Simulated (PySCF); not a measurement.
## Ethylisocyanate: full NMR table

```yaml
Formula: C3H5NO
SMILES: CCN=C=O
Point_group_of_the_computed_structure: C1
Degrees_of_unsaturation: 2
Carbon_signals: 3
Proton_signals: 2
```

Bonds (- single, = double, # triple, : aromatic): C1-C2 1.525 Å, C2-N3 1.419 Å, N3=C4 1.186 Å, C4=O5 1.160 Å. C1 carries H6, H7, H8; C2 carries H9, H10.

[PySCF: J couplings at B3LYP/pcJ-1 (spin–dipole term only in couplings to heteroatoms); GFN2-xTB structure; shieldings: GIAO PBE0/pcSseg-1; non-relativistic Hamiltonian; no solvent model; averaged over atoms made equivalent by symmetry, fast rotation or ring inversion; single conformer]

References, each an isolated molecule treated in the same way: TMS for 1H (31.72 ppm), 13C (186.93 ppm); 15N (267.73 ppm) against NH3; 17O (336.08 ppm) vs H2O.

| carbon | δC, type | δH (multiplicity, J in Hz) | HMBC from (abs. J ≥ 3 Hz) | span of the C tensor (ppm) |
| --- | --- | --- | --- | --- |
| C1 | 21.3, CH3 | 1.35 (t, 7.5) | – | 40 |
| C2 | 38.9, CH2 | 3.40 (q, 7.5) | H6/H7/H8 | 45 |
| C4 | 124.0, C | – | H9/H10 | 322 |

Other nuclei:
```
atoms  nucleus              environment  δ (ppm)  σ (ppm)
   N3      15N  heterocumulene nitrogen     46.6    221.2
   O5      17O          carbonyl oxygen    135.1    201.0
```

Selected couplings (Hz, signed; the shortest-range and largest first, 30 at most; isotopes 13C, 1H, 15N): 1J(C2,H9) 147.1, 1J(C1,H6) 134.0, 1J(N3,C4) -61.9, 1J(C1,C2) 34.0, 1J(C2,N3) -14.7, 2J(C2,C4) 6.1, 2J(C1,N3) 1.8, 3J(H6,H9) 7.5, 3J(N3,H6) -3.0, 3J(C1,C4) 2.3.

1. Carbon types of the structure: 1 × C, 1 × CH2, 1 × CH3, which accounts for all hydrogens.
2. δC 124.0: central carbon of a heterocumulene.
3. δC 38.9: sp3 CH2 bonded to N; the inductive effect lowers its shielding.
4. δC 21.3: methyl carbon; saturated and bonded to C and H only.
5. δH 3.40: hydrogen on an sp3 CH2 bonded to N; its carbon carries N, an electronegative neighbour.
6. δH 1.35: hydrogen on a methyl carbon.
7. The protons at 1.35 and 3.40 share a coupling of 7.5 Hz (vicinal).

Multiplet labels drop couplings under 1 Hz and merge nearly equal ones. Unscaled 3J(H,H) at this level run about 10 % above measured values. Shifts are as computed. Against solution values, carbons near 30 ppm lie about +3 ppm off and those near 130 ppm about +5 ppm. Of 1211 compounds with measured shifts, 218 miss one by over three times the rms of a fit or turn the order of signals round; such compounds aren't used in these exercises. Experimental scales use liquid or dissolved standards, which lie at an offset from isolated NH3 (liquid NH3: subtract about 20 ppm) and H2O (liquid H2O: subtract about 36 ppm).

Wall times with 10 atoms in the input: PBE0/pcSseg-1 NMR shielding, 14 s; B3LYP/pcJ-1 indirect spin-spin coupling, 22 s. They ran on one thread (processor not recorded). This isn't a like-for-like benchmark.
